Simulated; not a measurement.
Input file for the program: R-wB97X-V/def2-TZVPPD on CH4 (SMILES C) with ghost functions, monomers drawn apart or pushed together. Files ending in .json are basis or fitting sets from the Basis Set Exchange.

Input:
```yaml
crystal:
  periodic: [false, false, false]
  atoms:
    - {symbol: C, position_ang: [0.41569157, -0.22151563, 6.00060283]}
    - {symbol: H, position_ang: [1.46585394, -0.51234137, 6.01656443]}
    - {symbol: H, position_ang: [0.30727858, 0.72995549, 5.48214428]}
    - {symbol: H, position_ang: [-0.17095352, -0.98546566, 5.49159353]}
    - {symbol: H, position_ang: [0.05758061, -0.11862850, 7.02380941]}
basis:
  gaussian:
    orbitals: def2-TZVPPD.json
    ghost_atoms:
      - {symbol: N, position_ang: [0.90593369, -0.37906247, 0.20636349]}
      - {symbol: Si, position_ang: [-0.65187875, 0.32617678, -0.00569598]}
      - {symbol: H, position_ang: [1.67970761, -0.06614599, -0.35850819]}
      - {symbol: H, position_ang: [1.21718695, -0.64689002, 1.12679644]}
      - {symbol: H, position_ang: [-0.84033118, 1.67411415, 0.59908351]}
      - {symbol: H, position_ang: [-0.88567940, 0.45438891, -1.46268560]}
      - {symbol: H, position_ang: [-1.66176559, -0.56852935, 0.60476032]}
hamiltonian:
  xc: {name: wB97X-V}
scf: {lower_state_search: off}
```

The head of its log:

```
WARN dft: RAYON_NUM_THREADS=1 ignored (pool sized by the plan → 1); use --threads N
Functional definition: wB97X-V
these checks for a lower state are left out or cut short: stability, starts, cluster_reference, orbital_swaps, neighbouring_geometries, increment
integrals: 0.21 GiB planned
1149 factors; their error is unknown
integrals: 0.24 GiB planned
377 factors; integrals over basis functions are off by at most 3.8e-5 eV
mean field: 1.58 GiB planned
mean field evaluation 1: about -1100.5141 eV, gradient 3.1e1 eV
mean field evaluation 2: about -1101.6142 eV, gradient 2.0e1 eV
```

**Question.** Predict the final total energy.

**Answer.** -40.5165 hartree.
